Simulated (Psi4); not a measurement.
# BH2O (SMILES [BH]O): USCAN/pcseg-2 (sweep point 10)

What is the vertical ionisation energy of BH2O at USCAN/pcseg-2 (sweep point 10)? 

The results are computed with Psi4 1.11.

## (1) The structure to begin with

BH2O: 4 atoms, total charge 0, spin state doublet. SMILES: `[BH]O`. The shape is that of a PBE0-D4/def2-TZVP optimisation.

Bond lengths: B1–O2 1.333 Å, B1–H3 1.201 Å, O2–H4 0.961 Å. Angles: B1–O2–H4 114.6°, O2–B1–H3 121.0°.

## (2) A single-point energy at USCAN/pcseg-2 (sweep point 10)

Contents of job.in:

```
memory 1.6 GB

molecule {
  0 2
  B     -0.006100    -0.485500     0.388300
  O      0.119700     0.544500    -0.448600
  H     -1.064200    -1.032400     0.540300
  H      1.006100     0.913200    -0.500300
  symmetry c1
}

set {
  basis                pcseg-2
  reference            uks
  puream               true
  scf_type             pk
  dft_radial_points    99
  dft_spherical_points 590
  maxiter              150
}

e, wfn = energy('scan', return_wfn=True)
```

On the command line:

```console
$ psi4 job.in job.out -n 1
```

job.out:

```text
[...]
  Running in c1 symmetry.
[...]
  Nuclear repulsion =   25.941696431051930
[...]
  Multiplicity = 2
[...]
  Nalpha       = 8
  Nbeta        = 7
[...]
    Number of basis functions: 88
[...]
   @UKS iter   1:  -101.04651903908874   -3.37612e-01   8.12034e-03 DIIS/ADIIS
[...]
   @UKS iter   8:  -101.23727185306041   -2.61064e-08   6.31555e-07 DIIS
[...]
   @S^2 Observed:                7.527554897E-01
[...]
    Orbital Energies [Eh]
    ---------------------
    Alpha Occupied:
       1A    -18.993797     2A     -6.671320     3A     -1.025835
       4A     -0.560525     5A     -0.407270     6A     -0.385750
       7A     -0.361231     8A     -0.173636
    Alpha Virtual:
       9A     -0.052907    10A      0.012641    11A      0.097174
      12A      0.101861    13A      0.134262    14A      0.136704
      15A      0.157141    16A      0.275444    17A      0.326578
      18A      0.373400    19A      0.394012    20A      0.404679
      21A      0.444778    22A      0.595047    23A      0.629474
      24A      0.666447    25A      0.737608    26A      0.765526
[...]
  @UKS Final Energy:  -101.23727185306041
   => Energetics <=
    Nuclear Repulsion Energy =             25.9416964310519305
    One-Electron Energy =                -188.7524969548159390
    Two-Electron Energy =                  74.9101875290610053
    DFT Exchange-Correlation Energy =     -13.3366588583573975
    Empirical Dispersion Energy =           0.0000000000000000
    VV10 Nonlocal Energy =                  0.0000000000000000
    Total Energy =                       -101.2372718530604061
[...]
 Multipole Moments:
 ------------------------------------------------------------------------------------
     Multipole            Electronic (a.u.)      Nuclear  (a.u.)        Total (a.u.)
 ------------------------------------------------------------------------------------
 L = 1.  Multiply by 2.5417464519 to convert [e a0] to [Debye]
 Dipole X            :          0.5490018           -0.1051617            0.4438402
 Dipole Y            :          0.0850290            0.2503438            0.3353728
 Dipole Z            :          0.0898645           -0.2436892           -0.1538247
 Magnitude           :                                                    0.5771751
[...]
```

Wall time 40 s (1 thread of Intel Xeon Platinum 8375C at 2.90GHz (Ice Lake), shared host); peak memory 1 GiB.

## (3) The singlet cation at the same level

Contents of input.in:

```
memory 1600 mb

molecule {
  1 1
  B     -0.006100    -0.485500     0.388300
  O      0.119700     0.544500    -0.448600
  H     -1.064200    -1.032400     0.540300
  H      1.006100     0.913200    -0.500300
  symmetry c1
}

set globals {
  puream               true
  scf_type             pk
  dft_radial_points    99
  dft_spherical_points 590
}

energy_value = energy('scan/pcseg-2')
```

On the command line:

```console
$ psi4 -i input.in -o input.out -n 1
```

input.out:

```text
[...]
  Running in c1 symmetry.
[...]
  Nuclear repulsion =   25.941696431051930
[...]
  Multiplicity = 1
[...]
  Nalpha       = 7
  Nbeta        = 7
[...]
    Number of basis functions: 88
[...]
   @RKS iter   1:  -100.75717305870982   -4.82662e-02   7.65396e-03 DIIS/ADIIS
[...]
   @RKS iter   9:  -100.92210215031959   -6.55059e-09   1.26141e-07 DIIS
[...]
    Orbital Energies [Eh]
    ---------------------
    Doubly Occupied:
       1A    -19.315685     2A     -7.067208     3A     -1.334383
       4A     -0.862892     5A     -0.705737     6A     -0.696421
       7A     -0.661189
[...]
  @RKS Final Energy:  -100.92210215031959
   => Energetics <=
    Nuclear Repulsion Energy =             25.9416964310519305
    One-Electron Energy =                -183.9754181597522802
    Two-Electron Energy =                  70.1105370759905497
    DFT Exchange-Correlation Energy =     -12.9989174976097814
    Empirical Dispersion Energy =           0.0000000000000000
    VV10 Nonlocal Energy =                  0.0000000000000000
    Total Energy =                       -100.9221021503195885
[...]
 Multipole Moments:
 ------------------------------------------------------------------------------------
     Multipole            Electronic (a.u.)      Nuclear  (a.u.)        Total (a.u.)
 ------------------------------------------------------------------------------------
 L = 1.  Multiply by 2.5417464519 to convert [e a0] to [Debye]
 Dipole X            :          0.7406787           -0.1051617            0.6355170
 Dipole Y            :         -0.8781383            0.2503438           -0.6277945
 Dipole Z            :          0.9636222           -0.2436892            0.7199330
 Magnitude           :                                                    1.1473062
[...]
```

Run time: 29 s. Hardware: 1 thread of Intel Xeon Platinum 8375C at 2.90GHz (Ice Lake), shared host; peak memory 1 GiB.

## (4) Results

At USCAN/pcseg-2 (sweep point 10):

```
                                          quantity          value
                        doublet BH2O: total energy  -101.23727 Eh
                       doublet BH2O: dipole moment         1.47 D
  doublet BH2O: HOMO energy (highest over α and β)       -4.72 eV
   doublet BH2O: LUMO energy (lowest over α and β)       -1.45 eV
                                doublet BH2O: ⟨S²⟩          0.753
                      singlet cation: total energy  -100.92210 Eh
                       singlet cation: HOMO energy      -17.99 eV
                       singlet cation: LUMO energy      -11.95 eV
                     singlet cation: HOMO–LUMO gap        6.04 eV
vertical ionisation energy (to the singlet cation)       8.576 eV
```

**Reading.** The vertical ionisation energy comes to 8.58 eV (827 kJ/mol). 
